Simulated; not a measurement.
Input file for `NC(=S)CF`:

```yaml
crystal:
  periodic: [false, false, false]
  atoms:
    - {symbol: N, position_ang: [-1.286748, -0.249631, 0.196212]}
    - {symbol: C, position_ang: [-0.096423, 0.217719, 0.554976]}
    - {symbol: S, position_ang: [0.255436, 0.948752, 1.981055]}
    - {symbol: C, position_ang: [0.989171, 0.035986, -0.470865]}
    - {symbol: F, position_ang: [0.524853, -0.595792, -1.614590]}
    - {symbol: H, position_ang: [-1.413813, -0.685836, -0.702632]}
    - {symbol: H, position_ang: [-2.059995, -0.162197, 0.833590]}
    - {symbol: H, position_ang: [1.790688, -0.568621, -0.042754]}
    - {symbol: H, position_ang: [1.385432, 1.013320, -0.751991]}
basis:
  gaussian: {orbitals: def2-SVP}
correlation: {method: ccsd_t}
```

```sh
$ dft run in.yaml --threads 2 --pin off --events-out ev --progress --plain --max-ram 4352MiB
```

Output of the program, abridged:

```
Functional definition: HF
931 factors; integrals over basis functions are off by at most 1.2e-3 eV
mean field evaluation 1: about -17118.1371 eV, gradient 3.0e1 eV
mean field evaluation 2: about -17118.2620 eV, gradient 3.1e1 eV
mean field evaluation 4: about -17120.6388 eV, gradient 4.1e0 eV
mean field evaluation 8: about -17120.6927 eV, gradient 2.7e-1 eV
mean field -17120.69319239 eV, -629.1738699978 hartree, gradient 1.3e-6 eV, S^2 0.000000; 0 other end points of the search recorded, 0 dependent functions left out
9 core orbitals not correlated: weight in the atoms' cores, before any rotation towards them, 1.000 or more for the frozen orbitals, at most 0.000 for the correlated occupied ones
reference -17120.69319239 eV, -629.1738699978 hartree; 15, 15 occupied and 70, 70 virtual orbitals, 931 factors
second order -20.25445635 eV of doubles, -0.00000000 eV of singles
cycle   1  -20.64149846 eV  change   -3.9e-1 eV  update   1.1e-1
cycle   2  -21.15812273 eV  change   -5.2e-1 eV  update   3.4e-2
cycle   3  -21.30250719 eV  change   -1.4e-1 eV  update   2.1e-2
cycle   4  -21.29347783 eV  change    9.0e-3 eV  update   6.3e-3
cycle   5  -21.29076825 eV  change    2.7e-3 eV  update   3.0e-3
cycle   6  -21.29111095 eV  change   -3.4e-4 eV  update   9.6e-4
cycle   7  -21.29069812 eV  change    4.1e-4 eV  update   4.6e-4
cycle   8  -21.29077401 eV  change   -7.6e-5 eV  update   1.8e-4
cycle   9  -21.29088184 eV  change   -1.1e-4 eV  update   6.4e-5
cycle  10  -21.29087847 eV  change    3.4e-6 eV  update   2.4e-5
perturbative correction -0.65895825 eV, -0.0242162691 hartree
Total energy: -17142.64302911 eV, -629.9805116191 hartree
```

Hardware: 2 threads of an Arm Neoverse V1 on a shared host. Wall time 6 s, peak host memory 0.36 GiB.

Correlation energy per correlated electron: -0.732 eV. T1 diagnostic: 0.0162.
